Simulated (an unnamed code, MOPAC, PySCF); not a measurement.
Complex: C2H2 (SMILES C#C) (first 4 atoms) with C2H2 (SMILES C#C); geometry from B3LYP-D3(BJ)/def2-TZVP.
(charge 0, multiplicity 1):
```xyz
8

C      0.02740    -0.06385    -1.16162
C     -0.01756     0.00860     0.03286
H      0.06688    -0.12775    -2.22157
H     -0.05589     0.07137     1.09554
C     -0.35763     0.50947     3.80433
C      0.34637    -0.45512     3.72008
H     -0.98218     1.36616     3.88301
H      0.97101    -1.31212     3.64507
```

Counterpoise-corrected where a basis set is named; no monomer relaxation. Rows marked so take none.

Correlated levels freeze the cores. CBS(a, b) extrapolates the correlation energy as X⁻³ and adds the Hartree–Fock energy of set b. Rows in 3-21G, 6-311+G**, 6-31G*, STO-3G carry no dispersion term and start afresh at each structure (6-31G* with six Cartesian d functions). MP2/6-31G* freezes PySCF's default core. The state that PM7 reach isn't checked; PM7 holds dispersion and hydrogen-bond terms.

The values were computed with the unnamed code (Gaussian orbitals); MOPAC for PM7 (differences of heats of formation); PySCF for 3-21G rows, 6-311+G** rows, 6-31G* rows, STO-3G rows, the dispersion terms. Values without a source in brackets are computed.

Other levels give for the interaction energy: PBE/def2-TZVPPD -50.6; B3LYP/def2-TZVPPD -28.2; B3LYP-D3(BJ)/def2-TZVPPD -71.1; wB97M-V/def2-TZVPPD -63.4; MP2/CBS(aug-cc-pVTZ, aug-cc-pVQZ) + ΔCCSD(T)/aug-cc-pVDZ -64.4 meV.

Common cheap choices:

```json
[
 {"level": "PM7", "interaction energy (meV)": "-35.4", "less -64.4 (MP2/CBS(aug-cc-pVTZ, aug-cc-pVQZ) + ΔCCSD(T)/aug-cc-pVDZ)": "29.0"},
 {"level": "HF/STO-3G (no counterpoise)", "interaction energy (meV)": "-18.6", "less -64.4 (MP2/CBS(aug-cc-pVTZ, aug-cc-pVQZ) + ΔCCSD(T)/aug-cc-pVDZ)": "45.8"},
 {"level": "HF/6-31G*", "interaction energy (meV)": "-25.2", "less -64.4 (MP2/CBS(aug-cc-pVTZ, aug-cc-pVQZ) + ΔCCSD(T)/aug-cc-pVDZ)": "39.1"},
 {"level": "BP86/6-31G* (no counterpoise)", "interaction energy (meV)": "-54.7", "less -64.4 (MP2/CBS(aug-cc-pVTZ, aug-cc-pVQZ) + ΔCCSD(T)/aug-cc-pVDZ)": "9.7"},
 {"level": "B3LYP/3-21G (no counterpoise)", "interaction energy (meV)": "-84.0", "less -64.4 (MP2/CBS(aug-cc-pVTZ, aug-cc-pVQZ) + ΔCCSD(T)/aug-cc-pVDZ)": "-19.6"},
 {"level": "B3LYP/6-31G* (no counterpoise)", "interaction energy (meV)": "-69.6", "less -64.4 (MP2/CBS(aug-cc-pVTZ, aug-cc-pVQZ) + ΔCCSD(T)/aug-cc-pVDZ)": "-5.3"},
 {"level": "B3LYP/6-311+G** (no counterpoise)", "interaction energy (meV)": "-31.7", "less -64.4 (MP2/CBS(aug-cc-pVTZ, aug-cc-pVQZ) + ΔCCSD(T)/aug-cc-pVDZ)": "32.7"},
 {"level": "MP2/6-31G* (no counterpoise)", "interaction energy (meV)": "-87.4", "less -64.4 (MP2/CBS(aug-cc-pVTZ, aug-cc-pVQZ) + ΔCCSD(T)/aug-cc-pVDZ)": "-23.0"}
]
```

The unnamed code is an electronic-structure program.
